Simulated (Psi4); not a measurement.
# DLPNO-CCSD(T0)/DZP (density fitting, density fitting for correlation, Cartesian functions, pno convergence loose) run of HF (hydrogen fluoride)

What is the energy change on altering one bond length of HF (hydrogen fluoride) at DLPNO-CCSD(T0)/DZP (density fitting, density fitting for correlation, Cartesian functions, pno convergence loose)? 

The results are computed with Psi4 1.11.

2 further runs of the same task are left out: 2 set aside as unsound or not needed.

## 1. Starting point

HF has 2 atoms, charge 0, and is taken as a singlet. As SMILES, `F`. Geometry: relaxed at PBE0-D4/def2-TZVP.

Bond lengths: F1–H2 0.920 Å.

## 2. The energy at DLPNO-CCSD(T0)/DZP (density fitting, density fitting for correlation, Cartesian functions, pno convergence loose)

calc.dat reads:

```
memory 1600 mb

molecule geom {
  0 1
  F     -0.390000     0.144600    -0.196400
  H      0.390000    -0.144600     0.196400
  units angstrom
  symmetry c1
  no_reorient
  no_com
}

set {
  basis DZP
  scf_type df
  freeze_core true
  pno_convergence loose
}

E, wfn = energy('dlpno-ccsd(t0)', return_wfn=True)
```

Started as:

```console
psi4 calc.dat calc.out -n 1
```

calc.out:

```text
[...]
  Running in c1 symmetry.
[...]
  Nuclear repulsion =    5.176952311050555
[...]
  Multiplicity = 1
[...]
  Nalpha       = 5
  Nbeta        = 5
[...]
    Number of basis functions: 21
[...]
   @DF-RHF iter   1:  -100.01170613087764   -3.47514e-01   1.44591e-02 ADIIS/DIIS
[...]
    Orbital Energies [Eh]
    ---------------------
    Doubly Occupied:
       1A    -26.287515     2A     -1.591053     3A     -0.757619
       4A     -0.641118     5A     -0.641118
[...]
  @DF-RHF Final Energy:  -100.04757190468922
   => Energetics <=
    Nuclear Repulsion Energy =              5.1769523110505551
    One-Electron Energy =                -150.6122020668856862
    Two-Electron Energy =                  45.3876778511459236
    Total Energy =                       -100.0475719046892209
[...]
 Multipole Moments:
 ------------------------------------------------------------------------------------
     Multipole            Electronic (a.u.)      Nuclear  (a.u.)        Total (a.u.)
 ------------------------------------------------------------------------------------
 L = 1.  Multiply by 2.5417464519 to convert [e a0] to [Debye]
 Dipole X            :          6.5804677           -5.8959455            0.6845222
 Dipole Y            :         -2.4398350            2.1860352           -0.2537998
 Dipole Z            :          3.3138561           -2.9691377            0.3447184
 Magnitude           :                                                    0.8073511
[...]
   * WARNING: This answer will likely vary from one obtained by a energy('dlpno-mp2') call
                due to lack of a semi-canonical MP2 prescreening step in DLPNO-MP2, as well
[...]
  @LCCSD iter  10:  -0.187534507562 -8.885e-08  1.448e-07  6.608e-08        0
[...]
```

It took 1.6 s on 1 thread of INTEL XEON PLATINUM 8581C at 2.30GHz (Emerald Rapids), shared host; peak memory 0.2 GiB.

## 3. The distorted shape, same level

calc.dat reads:

```
memory 1600 MB

molecule geom {
  F     -1.169981     0.433793    -0.589190
  H      0.390000    -0.144600     0.196400
  units angstrom
  symmetry c1
  no_reorient
  no_com
}

set basis DZP
set scf_type df
set freeze_core true
set pno_convergence loose

E = energy("dlpno-ccsd(t0)")
```

Started as:

```console
psi4 calc.dat calc.out -n 1
```

calc.out:

```text
[...]
  Running in c1 symmetry.
[...]
  Nuclear repulsion =    2.588507921868443
[...]
  Multiplicity = 1
[...]
  Nalpha       = 5
  Nbeta        = 5
[...]
    Number of basis functions: 21
[...]
   @DF-RHF iter   1:   -99.67669176757140   -4.71212e-01   2.22340e-02 DIIS/ADIIS
[...]
    Orbital Energies [Eh]
    ---------------------
    Doubly Occupied:
       1A    -26.269081     2A     -1.462190     3A     -0.583835
       4A     -0.583835     5A     -0.510244
[...]
  @DF-RHF Final Energy:   -99.81683334881518
   => Energetics <=
    Nuclear Repulsion Energy =              2.5885079218684433
    One-Electron Energy =                -145.9923144811464510
    Two-Electron Energy =                  43.5869732104628156
    Total Energy =                        -99.8168333488151802
[...]
 Multipole Moments:
 ------------------------------------------------------------------------------------
     Multipole            Electronic (a.u.)      Nuclear  (a.u.)        Total (a.u.)
 ------------------------------------------------------------------------------------
 L = 1.  Multiply by 2.5417464519 to convert [e a0] to [Debye]
 Dipole X            :         20.4382722          -19.1614998            1.2767724
 Dipole Y            :         -7.5778832            7.1044953           -0.4733880
 Dipole Z            :         10.2924965           -9.6495274            0.6429691
 Magnitude           :                                                    1.5058729
[...]
   * WARNING: This answer will likely vary from one obtained by a energy('dlpno-mp2') call
                due to lack of a semi-canonical MP2 prescreening step in DLPNO-MP2, as well
[...]
  @LCCSD iter  16:  -0.241520900969  1.599e-07  1.528e-07  6.729e-08        0
[...]
    WARNING: T1 Diagnostic is greater than 0.02, CCSD results may be unreliable!
[...]
```

It took 1.7 s on 1 thread of INTEL XEON PLATINUM 8581C at 2.30GHz (Emerald Rapids), shared host; peak memory 0.2 GiB.

## 4. Results

Level: DLPNO-CCSD(T0)/DZP (density fitting, density fitting for correlation, Cartesian functions, pno convergence loose), 1 core orbital frozen.

```
                                                         quantity          value
                                        first shape: total energy  -100.23760 Eh
                 first shape: HOMO energy (Hartree–Fock orbitals)      -17.45 eV
                 first shape: LUMO energy (Hartree–Fock orbitals)        5.85 eV
               first shape: HOMO–LUMO gap (Hartree–Fock orbitals)       23.30 eV
          first shape: correlation energy (1 core orbital frozen)     -190.0 mEh
                                      first shape: (T) correction      -2.39 mEh
                                       first shape: T1 diagnostic          0.009
                                    distorted shape: total energy  -100.06703 Eh
             distorted shape: HOMO energy (Hartree–Fock orbitals)      -13.88 eV
             distorted shape: LUMO energy (Hartree–Fock orbitals)       -1.75 eV
           distorted shape: HOMO–LUMO gap (Hartree–Fock orbitals)       12.14 eV
      distorted shape: correlation energy (1 core orbital frozen)     -250.2 mEh
                                  distorted shape: (T) correction      -8.58 mEh
                                   distorted shape: T1 diagnostic          0.048
energy change with the F1–H2 bond stretched from 0.920 to 1.840 Å       4.641 eV
```

**Reading.** With the F1–H2 bond stretched from 0.920 to 1.840 Å the energy rises by 4.64 eV (448 kJ/mol). The first shape isn't relaxed at this level, so the change isn't measured from a minimum. A restricted reference can't describe the breaking bond well at this length. The triples (first shape) make up 1.3 % of the correlation energy. The T1 diagnostic (distorted shape) of 0.048 is above the customary mark for such species, so a single reference may not serve. The triples (distorted shape) make up 3.4 % of the correlation energy.
